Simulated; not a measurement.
The gradient vanishes at this geometry of SiH3 (point group D3h).

```xyz
4

Si     0.0000     0.0000     0.0000
H      1.4684     0.0000     0.0000
H     -0.7342     1.2717     0.0000
H     -0.7342    -1.2717     0.0000
```
Charge 0, spin multiplicity 2.

Problem. Is this stationary point a minimum or a saddle point for frozen-core CCSD(T)/def2-TZVP, unrestricted as run? Give the evidence from the Hessian.

Solution. First-order saddle, 763i cm⁻¹. Vibrational wavenumbers (cm⁻¹): 763i, 923, 923, 2295, 2345, 2345. The lowest imaginary mode moves mainly H2, H3, H4. Stepping along it and relaxing lowers the energy by 0.232 eV: the bonds are kept, in a shape that is pyramidal, angles summing to 334° (that point against this one: sorted bond angles differing by up to 9°), and the point group is then C3v (minimum). At the final point <S²> of the reference = 0.75.
